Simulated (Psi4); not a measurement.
# F2 (fluorine): M06-L/cc-pVTZ

What is the vertical ionisation energy of F2 (fluorine) at M06-L/cc-pVTZ? 

Program for the calculation: Psi4 1.11.

4 further runs of the same task are left out: 4 that didn't finish.

### 1 Starting point

The species is F2 (2 atoms), meant as a singlet with charge 0. SMILES: `FF`. Geometry: relaxed at PBE0-D4/def2-TZVP.

Bond lengths: F1–F2 1.376 Å.

### 2 Energy and forces at M06-L/cc-pVTZ

run_ase.py

```python
import numpy as np
from ase.calculators.psi4 import Psi4
from ase import Atoms

atoms = Atoms(['F', 'F'], positions=[
    [-0.583900, 0.212400, -0.295000],
    [0.583900, -0.212400, 0.295000],
])
calc = Psi4(atoms=atoms, method='m06-l', basis='cc-pVTZ', memory='1600MB', num_threads=1, charge=0, multiplicity=1, label='psi4-calc')
calc.psi4.set_options({'puream': True, 'e_convergence': 1e-09, 'd_convergence': 1e-08, 'scf_type': 'pk', 'dft_radial_points': 99, 'dft_spherical_points': 590})
atoms.calc = calc

forces = atoms.get_forces()
print(f'energy: {atoms.get_potential_energy():.6f} eV')
print('forces / eV A^-1')
print(np.round(forces, 5))
```

The run is started by

```bash
python run_ase.py
```

psi4-calc.dat:

```text
[...]
  Running in c1 symmetry.
[...]
  Nuclear repulsion =   31.159450748216873
[...]
  Multiplicity = 1
[...]
  Nalpha       = 9
  Nbeta        = 9
[...]
    Number of basis functions: 60
[...]
   @RKS iter   1:  -199.53855341490558   -2.30097e-01   3.23735e-03 DIIS/ADIIS
[...]
   @RKS iter   8:  -199.54673122321515   -2.84217e-13   1.71572e-10 DIIS
[...]
    Orbital Energies [Eh]
    ---------------------
    Doubly Occupied:
       1A    -24.605958     2A    -24.605956     3A     -1.326782
       4A     -1.070647     5A     -0.571939     6A     -0.491551
       7A     -0.491551     8A     -0.352699     9A     -0.352699
[...]
  @RKS Final Energy:  -199.54673122321515
   => Energetics <=
    Nuclear Repulsion Energy =             31.1594507482168730
    One-Electron Energy =                -340.2815710129372064
    Two-Electron Energy =                 130.3340737719831282
    DFT Exchange-Correlation Energy =     -20.7586847304779702
    Empirical Dispersion Energy =           0.0000000000000000
    VV10 Nonlocal Energy =                  0.0000000000000000
    Total Energy =                       -199.5467312232151471
[...]
 Multipole Moments:
 ------------------------------------------------------------------------------------
     Multipole            Electronic (a.u.)      Nuclear  (a.u.)        Total (a.u.)
 ------------------------------------------------------------------------------------
 L = 1.  Multiply by 2.5417464519 to convert [e a0] to [Debye]
 Dipole X            :          0.0000000            0.0000000            0.0000000
 Dipole Y            :         -0.0000000            0.0000000           -0.0000000
 Dipole Z            :          0.0000000            0.0000000            0.0000000
 Magnitude           :                                                    0.0000000
[...]
  -Total Gradient:
     Atom            X                  Y                   Z
    ------   -----------------  -----------------  -----------------
       1        0.019508885274    -0.007096570016     0.009856347244
       2       -0.019508885274     0.007096570016    -0.009856347244
[...]
```

Standard output:

```text
energy: -5429.943133 eV
forces / eV A^-1
[[-1.00319  0.36492 -0.50683]
 [ 1.00319 -0.36492  0.50683]]
```

Wall time 9 s (1 thread of Intel Xeon Platinum 8259CL at 2.50GHz (Skylake/Cascade Lake), shared host); peak memory 0.72 GiB.

### 3 The doublet cation at the same level

f2.in

```
memory 1.6 GB

molecule geom {
  1 2
  F     -0.583900     0.212400    -0.295000
  F      0.583900    -0.212400     0.295000
  symmetry c1
  no_reorient
  no_com
}

set globals {
  basis                cc-pVTZ
  reference            uks
  puream               true
  e_convergence        1e-09
  d_convergence        1e-08
  scf_type             pk
  dft_radial_points    99
  dft_spherical_points 590
  maxiter              100
}

e_tot, wfn = gradient('m06-l', return_wfn=True)
oeprop(wfn, 'MAYER_INDICES', 'WIBERG_LOWDIN_INDICES', 'QUADRUPOLE', title='M06-L')
```

The run is started by

```bash
psi4 f2.in f2.out -n 1
```

f2.out:

```text
[...]
  Running in c1 symmetry.
[...]
  Nuclear repulsion =   31.159450748216873
[...]
  Multiplicity = 2
[...]
  Nalpha       = 9
  Nbeta        = 8
[...]
    Number of basis functions: 60
[...]
   @UKS iter   1:  -198.92353224384115    3.84924e-01   6.95436e-03 ADIIS/DIIS
[...]
   @UKS iter   9:  -198.98079282941589   -4.83169e-13   1.84871e-09 DIIS
[...]
   @S^2 Observed:                7.532055165E-01
[...]
    Orbital Energies [Eh]
    ---------------------
    Alpha Occupied:
       1A    -25.159897     2A    -25.159895     3A     -1.831040
       4A     -1.573805     5A     -1.056520     6A     -1.011471
       7A     -0.965197     8A     -0.886139     9A     -0.836259
    Alpha Virtual:
      10A     -0.659502    11A      0.291518    12A      0.306781
      13A      0.316260    14A      0.432698    15A      0.440516
      16A      0.450693    17A      0.487578    18A      1.038830
      19A      1.120368    20A      1.148715    21A      1.317500
      22A      1.317766    23A      1.562389    24A      1.562945
      25A      1.611037    26A      2.045868    27A      2.078855
[...]
  @UKS Final Energy:  -198.98079282941589
   => Energetics <=
    Nuclear Repulsion Energy =             31.1594507482168730
    One-Electron Energy =                -331.4122412001768794
    Two-Electron Energy =                 121.5150983314833013
    DFT Exchange-Correlation Energy =     -20.2431007089391990
    Empirical Dispersion Energy =           0.0000000000000000
    VV10 Nonlocal Energy =                  0.0000000000000000
    Total Energy =                       -198.9807928294158899
[...]
  -Total Gradient:
     Atom            X                  Y                   Z
    ------   -----------------  -----------------  -----------------
       1       -0.049422881002     0.017978112562    -0.024969600780
       2        0.049422881002    -0.017978112562     0.024969600780
[...]
 Multipole Moments:
 ------------------------------------------------------------------------------------
     Multipole            Electronic (a.u.)      Nuclear  (a.u.)        Total (a.u.)
 ------------------------------------------------------------------------------------
 L = 1.  Multiply by 2.5417464519 to convert [e a0] to [Debye]
 Dipole X            :          0.0000000            0.0000000            0.0000000
 Dipole Y            :         -0.0000000            0.0000000           -0.0000000
 Dipole Z            :          0.0000000            0.0000000            0.0000000
 Magnitude           :                                                    0.0000000
 L = 2.  Multiply by 1.3450342976 to convert [e a0^2] to [Debye ang]
 Quadrupole XX       :        -25.9170312           21.9152884           -4.0017428
 Quadrupole XY       :          7.3495639           -7.9719254           -0.6223616
[...]
```

It took 13 s on 1 thread of Intel Xeon Platinum 8259CL at 2.50GHz (Skylake/Cascade Lake), shared host; peak memory 0.71 GiB.

### 4 Summary of results

Level: M06-L/cc-pVTZ.

| quantity | value |
| --- | --- |
| singlet F2: total energy | -199.54673 Eh |
| singlet F2: dipole moment | 0.00 D |
| singlet F2: HOMO energy | -9.60 eV |
| singlet F2: LUMO energy | -4.41 eV |
| singlet F2: HOMO–LUMO gap | 5.19 eV |
| singlet F2: largest force on an atom | 1.182 eV/Å |
| doublet cation: total energy | -198.98079 Eh |
| doublet cation: HOMO energy (highest over α and β) | -21.97 eV |
| doublet cation: LUMO energy (lowest over α and β) | -21.08 eV |
| doublet cation: ⟨S²⟩ | 0.753 |
| doublet cation: largest force on an atom | 2.994 eV/Å |
| vertical ionisation energy (to the doublet cation) | 15.400 eV |

Removing an electron at fixed nuclei costs 15.40 eV (355 kcal/mol). The largest force (singlet F2) is 1.18 eV/Å: the shape isn't a stationary point for this species at this level. −ε(HOMO) before ionisation, 9.60 eV, is 5.80 eV below this ionisation energy.
